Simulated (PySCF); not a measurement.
The electron affinity along group 16

Calculated with PySCF 2.14 from differences of total energies of unrestricted determinants, without spin-orbit coupling. Values in eV. The last column holds reference values (measured affinities from photodetachment; the arrow runs from anion to atom). Unmarked ones compare directly (S terms, centres of terms, or small fine structure); those marked * lie between the lowest fine-structure levels and include a spin-orbit shift.

```tsv
element	configurations	UHF	MP2 (valence)	SCS-MP2 (valence)	CCSD (valence)	LDA	PBE0	reference
O (aug-cc-pVTZ, non-relativistic)	[He] 2s2 2p5 → [He] 2s2 2p4	-0.565	1.416	1.381	1.185	2.051	1.384	1.461
Se (aug-cc-pVTZ-PP with ECP10MDF, ECP)	[Ar] 3d10 4s2 4p5 → [Ar] 3d10 4s2 4p4	0.927	1.850	1.847	1.826	2.330	2.003	2.021 *
Te (aug-cc-pVTZ-PP with ECP28MDF, ECP)	[Kr] 4d10 5s2 5p5 → [Kr] 4d10 5s2 5p4	1.057	1.849	1.849	1.849	2.306	2.018	1.971 *
Po (aug-cc-pVTZ-PP with ECP60MDF, ECP)	[Xe] 4f14 5d10 6s2 6p5 → [Xe] 4f14 5d10 6s2 6p4	0.915	1.692	1.694	1.708	2.211	1.891	n/a
```

Task: Fill in the row of S (aug-cc-pV(T+d)Z, non-relativistic) ([Ne] 3s2 3p5 → [Ne] 3s2 3p4).

Result: UHF 0.889; MP2 (valence) 1.936; SCS-MP2 (valence) 1.933; CCSD (valence) 1.864; LDA 2.397; PBE0 2.068; reference 2.077 * (eV).

The highest occupied level of the anion is positive for O⁻ at LDA, PBE0; S⁻ at LDA, PBE0; Se⁻ at LDA, PBE0; Te⁻ at LDA; Po⁻ at LDA, so there the basis helps to hold the electron.

For Po a determinant mixes LS terms or the coupling is close to jj, so these rows are model values.

"Valence" correlates the outer s and p shells and, in groups 3 to 12 and the f block, the outer d or f shell, open or full, or the next shell where the ion has no valence electron left; the wider scheme adds the next inner shell.
